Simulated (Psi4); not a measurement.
**CH3ClSi (SMILES C[Si]Cl) at HF/cc-pVDZ (sweep point 1)**

What is the vertical ionisation energy of CH3ClSi at HF/cc-pVDZ (sweep point 1)? 

Program for the calculation: Psi4 1.11.

## (1) The system as given

The species is CH3ClSi (6 atoms), meant as a singlet with charge 0. As SMILES, `C[Si]Cl`. Geometry: relaxed at PBE0-D4/def2-TZVP.

Bond lengths: C1–Si2 1.887 Å, Si2–Cl3 2.093 Å, C1–H4 1.096 Å, C1–H5 1.093 Å, C1–H6 1.096 Å. Angles: C1–Si2–Cl3 98.3°, Si2–C1–H4 110.2°, Si2–C1–H5 111.6°, Si2–C1–H6 110.2°, H4–C1–H5 109.0°, H4–C1–H6 106.7°, H5–C1–H6 109.0°.

## (2) The energy at HF/cc-pVDZ (sweep point 1)

calc.dat

```
memory 1.6 GB

molecule molecule1 {
  0 1
  C     -0.79538573     0.71091497    -0.33467050
  Si     0.43123550    -1.21339314     2.40581033
  Cl     3.51054422    -2.89865090     0.58298051
  H      0.66858510     2.01407010    -1.00420046
  H     -2.47308458     1.79505085     0.18916159
  H     -1.26252602    -0.52912331    -1.92638681
  units au
  symmetry c1
}

set {
  puream true
  scf_type pk
}

result, w = energy("hf/cc-pVDZ", return_wfn=True)
print_variables()
```

The run is started by

```
psi4 -i calc.dat -o calc.out -n 1
```

calc.out:

```text
[...]
  Running in c1 symmetry.
[...]
  Nuclear repulsion =  128.153233365116392
[...]
  Multiplicity = 1
[...]
  Nalpha       = 20
  Nbeta        = 20
[...]
    Number of basis functions: 65
[...]
   @RHF iter   1:  -787.99657862779350   -5.61914e-01   4.94886e-03 ADIIS/DIIS
[...]
   @RHF iter   8:  -788.06295426468830   -2.33968e-08   4.12268e-07 DIIS
[...]
    Orbital Energies [Eh]
    ---------------------
    Doubly Occupied:
       1A   -104.814813     2A    -68.833344     3A    -11.225226
       4A    -10.543614     5A     -8.010335     6A     -8.008436
       7A     -8.007880     8A     -6.176225     9A     -4.278403
      10A     -4.278170    11A     -4.275723    12A     -1.088615
      13A     -0.958128    14A     -0.640616    15A     -0.575624
      16A     -0.567918    17A     -0.497552    18A     -0.465961
      19A     -0.456735    20A     -0.333916
[...]
  @RHF Final Energy:  -788.06295426468830
   => Energetics <=
    Nuclear Repulsion Energy =            128.1532333651163924
    One-Electron Energy =               -1344.3579001266261912
    Two-Electron Energy =                 428.1417124968215262
    Total Energy =                       -788.0629542646881873
[...]
 Multipole Moments:
 ------------------------------------------------------------------------------------
     Multipole            Electronic (a.u.)      Nuclear  (a.u.)        Total (a.u.)
 ------------------------------------------------------------------------------------
 L = 1.  Multiply by 2.5417464519 to convert [e a0] to [Debye]
 Dipole X            :          4.1830706           -4.8083688           -0.6252982
 Dipole Y            :         -4.0945921            4.6253043            0.5307121
 Dipole Z            :          2.5170835           -2.6683698           -0.1512863
 Magnitude           :                                                    0.8339909
[...]
```

Run time: 6.6 s. Hardware: 1 thread of Intel Xeon Platinum 8275CL at 3.00GHz (Skylake/Cascade Lake), shared host; peak memory 0.3 GiB.

## (3) The doublet cation, same level

job.dat

```
memory 1600 MB

molecule system {
  1 2
  C     -0.79538573     0.71091497    -0.33467050
  Si     0.43123550    -1.21339314     2.40581033
  Cl     3.51054422    -2.89865090     0.58298051
  H      0.66858510     2.01407010    -1.00420046
  H     -2.47308458     1.79505085     0.18916159
  H     -1.26252602    -0.52912331    -1.92638681
  units bohr
  symmetry c1
}

set globals {
  reference uhf
  puream true
  scf_type pk
  maxiter 150
}

energy('scf/cc-pVDZ')
```

The run is started by

```
psi4 job.dat job.out -n 1
```

job.out:

```text
[...]
  Running in c1 symmetry.
[...]
  Nuclear repulsion =  128.153233365116392
[...]
  Multiplicity = 2
[...]
  Nalpha       = 20
  Nbeta        = 19
[...]
    Number of basis functions: 65
[...]
   @UHF iter   1:  -787.66525047743539   -2.30586e-01   5.34255e-03 DIIS/ADIIS
[...]
   @UHF iter  11:  -787.76513752429764   -4.86036e-08   6.92732e-07 DIIS
[...]
   @S^2 Observed:                7.681017588E-01
[...]
    Orbital Energies [Eh]
    ---------------------
    Alpha Occupied:
       1A   -105.053047     2A    -69.148368     3A    -11.472333
       4A    -10.779506     5A     -8.248179     6A     -8.243437
       7A     -8.243158     8A     -6.487575     9A     -4.594636
      10A     -4.588566    11A     -4.586125    12A     -1.320073
      13A     -1.197516    14A     -0.903696    15A     -0.802226
      16A     -0.791945    17A     -0.740611    18A     -0.693177
      19A     -0.683106    20A     -0.640397
    Alpha Virtual:
      21A     -0.224377    22A     -0.102915    23A     -0.031473
      24A      0.035653    25A      0.058683    26A      0.062282
[...]
  @UHF Final Energy:  -787.76513752429764
   => Energetics <=
    Nuclear Repulsion Energy =            128.1532333651163924
    One-Electron Energy =               -1334.2849542719654892
    Two-Electron Energy =                 418.3665833825513118
    Total Energy =                       -787.7651375242977565
  UHF NO Occupations:
  HONO-2 :   18  A 1.9985526
  HONO-1 :   19  A 1.9929260
[...]
 Multipole Moments:
 ------------------------------------------------------------------------------------
     Multipole            Electronic (a.u.)      Nuclear  (a.u.)        Total (a.u.)
 ------------------------------------------------------------------------------------
 L = 1.  Multiply by 2.5417464519 to convert [e a0] to [Debye]
 Dipole X            :          3.2053058           -4.8083688           -1.6030631
 Dipole Y            :         -3.6762211            4.6253043            0.9490832
 Dipole Z            :          3.4191982           -2.6683698            0.7508285
 Magnitude           :                                                    2.0085600
[...]
```

Run time: 6.9 s. Hardware: 1 thread of Intel Xeon Platinum 8275CL at 3.00GHz (Skylake/Cascade Lake), shared host; peak memory 0.33 GiB.

## (4) Summary of results

At HF/cc-pVDZ (sweep point 1):

```
                                          quantity          value
                     singlet CH3ClSi: total energy  -788.06295 Eh
                    singlet CH3ClSi: dipole moment         2.12 D
                      singlet CH3ClSi: HOMO energy       -9.09 eV
                      singlet CH3ClSi: LUMO energy        0.75 eV
                    singlet CH3ClSi: HOMO–LUMO gap        9.83 eV
                      doublet cation: total energy  -787.76514 Eh
doublet cation: HOMO energy (highest over α and β)      -17.43 eV
 doublet cation: LUMO energy (lowest over α and β)       -7.16 eV
                              doublet cation: ⟨S²⟩          0.768
vertical ionisation energy (to the doublet cation)       8.104 eV
```

What this shows: Removing an electron at fixed nuclei costs 8.10 eV (187 kcal/mol). The negative HOMO energy of the first species, 9.09 eV, lies 0.98 eV above that difference.
